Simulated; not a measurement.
Reaction: C2H4F2O (SMILES OCC(F)F) → CH3O (SMILES [CH2]O, doublet) + CHF2 (SMILES F[CH]F, doublet) (the C-C bond breaks)
Each species at its own B3LYP-D3(BJ)/def2-TZVP minimum, one conformer.

Total energies in hartree. Open shells are spin-unrestricted; no spin-orbit coupling. Correlated methods leave the cores frozen. No relativity.

```csv
species,HF/cc-pVTZ,CCSD(T)/cc-pVTZ,HF/cc-pVQZ,CCSD(T)/cc-pVQZ,CCSD(T)/cc-pVDZ,CCSDT(Q)/cc-pVDZ
"1: C2H4F2O (2,2-difluoroethanol, SMILES OCC(F)F)",-351.93202,-353.06582,-351.96001,-353.17904,-352.69596,-352.69858
"2: CH3O (SMILES [CH2]O, doublet)",-114.46247,-114.88799,-114.47189,-114.92463,-114.76395,-114.76519
"3: CHF2 (SMILES F[CH]F, doublet)",-237.36012,-238.02815,-237.37981,-238.10338,-237.78610,-237.78775
```

Work out the bond dissociation energy (electronic) in kcal/mol: take Hartree-Fock from cc-pVQZ, extrapolate the CCSD(T) correlation energy as X^-3 (X = 3, 4), and add CCSDT(Q) - CCSD(T) in cc-pVDZ. 1 hartree = 627.51 kcal/mol.


Species 1: correlation (64·(-1.21903) - 27·(-1.13380))/37 = -1.28122; step -0.00262; E1 = -351.96001 + (-1.28122) + (-0.00262) = -353.24385
Species 2: correlation (64·(-0.45274) - 27·(-0.42552))/37 = -0.47260; step -0.00124; E2 = -114.47189 + (-0.47260) + (-0.00124) = -114.94573
Species 3: correlation (64·(-0.72357) - 27·(-0.66803))/37 = -0.76410; step -0.00165; E3 = -237.37981 + (-0.76410) + (-0.00165) = -238.14556
-1·E1 +1·E2 +1·E3 = 0.15256 hartree = 95.7 kcal/mol.
